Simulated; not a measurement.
in.yaml

```yaml
crystal:
  periodic: [false, false, false]
  atoms:
    - {symbol: N, position_ang: [0.000000, 0.000000, 2.737229]}
    - {symbol: C, position_ang: [0.000000, 0.000000, -0.062632]}
    - {symbol: H, position_ang: [0.000000, 0.000000, -2.674596]}
basis:
  gaussian: {orbitals: def2-mTZVP}
correlation: {method: sc_nevpt2, electrons: outside_noble_gas, active_space: {window: {electrons: 2, orbitals: 2}, states: [{multiplicity: 1, weights: [1, 1]}], root: 2}}
```

```sh
$ dft run in.yaml --threads 1 --pin off --events-out ev --progress --plain --max-ram 2393MiB
```

Question: What does the program do with this input?

Answer: Refused. The input was made wrong on purpose (root beyond the states), so the run isn't a sound calculation of what was asked.
```
Error: the active space averages no state 2, counted from zero
```

The calculation behind this (3 atoms in its input) lasted 0.03 s of wall time on one thread of Arm Neoverse V1. The host was shared, and the program was a development build.
